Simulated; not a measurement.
The gradient vanishes at this geometry of B2H6 (point group Cs).

```xyz
8

B      0.1906     0.0000    -0.8147
B     -0.2609     0.0000     0.8911
H      0.9979     0.0000    -1.6981
H     -0.4182     1.0477    -0.7594
H     -0.4182    -1.0477    -0.7594
H      0.9351     0.0000     0.2933
H     -0.5132     1.0414     1.4236
H     -0.5132    -1.0414     1.4236
```
Charge 0, spin multiplicity 1.

Task: Is this stationary point a minimum or a saddle point for PBE-D3(BJ)/def2-TZVP, restricted? Give the evidence from the Hessian.

Result: First-order saddle, 754i cm⁻¹. Modes (cm⁻¹): 754i, 501, 720, 769, 830, 903, 963, 1020, 1123, 1132, 1203, 1648, 2000, 2436, 2534, 2552, 2613, 2652. The lowest imaginary mode moves mainly H4, H5, H3, H7, H8. Stepping along it and relaxing lowers the energy by 19.0 kcal/mol: the atoms rearrange to a network that is three-dimensional, 9 bonds (2 B with 5 neighbours, 2 H with 2 neighbours), and the point group is then D2h (minimum). The finite-difference Hessian keeps the D3 coordination weights fixed.
